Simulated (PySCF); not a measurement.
Geometries of 3 isomers of C3H7N, from PBE0-D3(BJ)/def2-SVP geometry optimisation, gas phase (PySCF). One conformer each, no zero-point energy, no frequencies.

Question: Which isomer lies lowest at this level?
A.
```xyz
11
angstrom
C     -1.352   -0.193   -0.085
C     -0.035    0.559    0.078
C      1.116   -0.355    0.383
N      2.196   -0.501   -0.262
H     -1.584   -0.787    0.813
H     -2.189    0.502   -0.249
H     -1.312   -0.884   -0.940
H      0.196    1.146   -0.827
H     -0.127    1.281    0.909
H      0.986   -0.979    1.288
H      2.203    0.125   -1.078
```
B.
```xyz
11
angstrom
C      0.054    0.902   -0.350
C      1.026   -0.121    0.262
N      0.055   -1.173   -0.042
C     -1.018   -0.186   -0.164
H     -0.086    1.855    0.177
H      0.268    1.100   -1.410
H      2.015   -0.241   -0.213
H      1.185    0.064    1.344
H     -0.068   -1.901    0.658
H     -1.607   -0.025    0.762
H     -1.726   -0.359   -0.993
```
C.
```xyz
11
angstrom
C      1.399    0.168    0.049
N      0.117    0.309   -0.589
C     -1.036    0.457    0.260
C     -0.798   -0.799   -0.495
H      2.099   -0.343   -0.631
H      1.361   -0.410    0.999
H      1.814    1.162    0.274
H     -0.886    0.416    1.348
H     -1.797    1.174   -0.067
H     -0.489   -1.677    0.089
H     -1.378   -1.033   -1.395
```

Answer: A. That is `CC/C=N\[H]`, 11.9 kcal/mol below the next.

| SMILES | atoms numbered as above | E (Eh) | relative (kcal/mol) | relative (kJ/mol) | dipole (D) |
| --- | --- | --- | --- | --- | --- |
| [H]/N=C\CC | [H]/[N:4]=[CH:3]\[CH2:2][CH3:1] | -172.93166 | 0.0 | 0.0 | 2.49 |
| C1CNC1 | [CH2:1]1[CH2:2][NH:3][CH2:4]1 | -172.91276 | 11.9 | 49.6 | 1.16 |
| CN1CC1 | [CH3:1][N:2]1[CH2:3][CH2:4]1 | -172.90278 | 18.1 | 75.8 | 1.18 |

As drawn, the lowest has a C=N bond and an N–H bond, which the highest lacks; the highest has a three-membered ring, which the lowest lacks.

Time and hardware: 3 timed runs behind this (PBE0-D3(BJ)/def2-SVP geometry optimisation; inputs of 11 atoms) took 6.5 to 40 s of wall time each, on one thread of Arm Neoverse V2 or Intel Xeon Platinum 8488C (where recorded). Some hosts were shared with other jobs, which can slow a run.
